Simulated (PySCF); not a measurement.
Level of theory: PBE0-D3(BJ)/def2-TZVP (PySCF 2.14.0). All species are isolated molecules in the gas phase. One relaxed conformer stands for a flexible species; it need not be the lowest. 

Reference species (SMILES): `COC=O` (C–O–C–O torsion 0°) (neutral, multiplicity 1).

| Item | Value |
|---|---|
| HOMO | -8.34 eV |

Changed species: `OC(=O)C` (O–C–O–H torsion 0°).

Question: Predict the effect on the HOMO.

Answer: the HOMO rises by 0.22 eV, to -8.12 eV.
